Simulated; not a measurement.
Input file:

```yaml
crystal:
  periodic: [false, false, false]
  atoms:
    - {symbol: C, position_ang: [0.000000, 0.000000, 0.568010]}
    - {symbol: Li, position_ang: [0.000000, 0.000000, -1.341005]}
    - {symbol: H, position_ang: [0.000000, 0.876160, 1.233065]}
    - {symbol: H, position_ang: [0.000000, -0.876160, 1.233065]}
basis:
  gaussian: {orbitals: 6-31G}
magnetization: {spin_polarized: false, initial_magnetization: 1}
hamiltonian: {xc: hf}
scf: {lower_state_search: off}
output: {orbitals: {seedname: orbitals}}
```

```sh
$ dft run in.yaml --threads 1 --pin off --events-out ev --progress --plain --max-ram 2393MiB
```

The program prints:

```
these checks for a lower state are left out or cut short: stability, starts, cluster_reference, orbital_swaps, neighbouring_geometries, increment
317 factors; integrals over basis functions are off by at most 2.7e-4 eV
mean field evaluation 1: about -1261.0182 eV, gradient 1.8e1 eV
mean field evaluation 2: about -1261.0321 eV, gradient 1.8e1 eV
mean field evaluation 4: about -1261.8825 eV, gradient 6.8e0 eV
mean field evaluation 8: about -1262.0821 eV, gradient 4.8e-2 eV
mean field -1262.08151388 eV, -46.3806401655 hartree, gradient 4.6e-6 eV, S^2 0.750000; 0 other end points of the search recorded, 0 dependent functions left out
reference -1262.08151388 eV, -46.3806401655 hartree; 6, 5 occupied and 16, 17 virtual orbitals, 317 factors
Total energy: -1262.08151388 eV, -46.3806401655 hartree
Checks for a lower state left out: stability, starts, cluster_reference, orbital_swaps, neighbouring_geometries, increment
```

Ran on 1 thread of AMD EPYC 7B13, shared host: 0.12 s wall, 0.08 GiB peak host memory.
